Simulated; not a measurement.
Program: an electronic-structure code.

Input:

```yaml
crystal:
  periodic: [false, false, false]
  atoms:
    - { symbol: "N", position_ang: [-0.865311, 0.19362, -0.696797] }
    - { symbol: Si, position_ang: [0.612781, -0.052804, 0.330812] }
    - { symbol: O, position_ang: [0.455893, -0.809619, 1.702279] }
    - { symbol: H, position_ang: [-1.568505, 0.688318, -0.138567] }
    - { symbol: H, position_ang: [-1.290793, -0.72146, -0.876894] }
    - { symbol: H, position_ang: [1.116651, 1.398909, 0.393187] }
    - { symbol: H, position_ang: [1.539294, -0.696975, -0.71403] }
magnetization:
  spin_polarized: true
  initial_magnetization: 1
total_charge: -1
basis:
  gaussian: { orbitals: def2-SVP }
hamiltonian:
  xc: b3lyp
neb:
  order_check: false
  images: 2
  f_tol: 0.05
  max_iterations: 8
  climbing: true
  final_atoms:
    - { symbol: "N", position_ang: [-1.18299472, -0.30990664, -0.99032674] }
    - { symbol: Si, position_ang: [1.7941127, 0.05508832, 1.49711248] }
    - { symbol: O, position_ang: [0.81261733, -1.07458044, 0.96158106] }
    - { symbol: H, position_ang: [-0.59390052, 0.39173832, -1.45294656] }
    - { symbol: H, position_ang: [-0.5009637, -0.74924514, -0.33121955] }
    - { symbol: H, position_ang: [1.41337324, 1.41709099, 0.66927864] }
    - { symbol: H, position_ang: [-1.74223435, 0.26980359, -0.35348933] }
  initial_path:
    images:
      - { positions_ang: [[-0.865311, 0.19362, -0.696797], [0.612781, -0.052804, 0.330812], [0.455893, -0.809619, 1.702279], [-1.568505, 0.688318, -0.138567], [-1.290793, -0.72146, -0.876894], [1.116651, 1.398909, 0.393187], [1.539294, -0.696975, -0.71403]] }
      - { positions_ang: [[-0.71615994, -0.07504958, -0.67318336], [0.71137406, -0.03118365, 0.39518166], [0.68219437, -0.94609787, 1.63132436], [-1.07831988, 0.63827729, -0.85861637], [-1.41803168, -0.51759187, -0.3845106], [0.87067994, 1.43424578, 0.68154186], [0.94827313, -0.50261109, -0.79174756]] }
      - { positions_ang: [[-0.82205451, -0.24289179, -0.7710266], [1.10515129, 0.00478045, 0.78394848], [0.80110248, -1.03441835, 1.38442505], [-0.75345172, 0.53941739, -1.29674289], [-1.15475524, -0.52685359, -0.20261911], [0.96958735, 1.44030645, 0.77357241], [-0.14556965, -0.18035156, -0.67156734]] }
      - { positions_ang: [[-1.18299472, -0.30990664, -0.99032674], [1.7941127, 0.05508832, 1.49711248], [0.81261733, -1.07458044, 0.96158106], [-0.59390052, 0.39173832, -1.45294656], [-0.5009637, -0.74924514, -0.33121955], [1.41337324, 1.41709099, 0.66927864], [-1.74223435, 0.26980359, -0.35348933]] }
```

Launched with:

```bash
$ dft run input.yaml --threads 1 --pin off --max-ram 2048MiB --backend cpu --events-out ev --progress --plain --runs-dir out
```

Does this input run?

The program refused the input.

```
Error: a molecule whose nuclei and cores have a total charge of 33 cannot have a net charge of -1 together with 1 unpaired electrons
```

Timing: the B3LYP/def2-SVP path search behind this (7 atoms in its input) lasted 0.06 s of wall time on one thread of AMD EPYC (Zen 3). The host was shared, so the time is rough. The program was a development build.
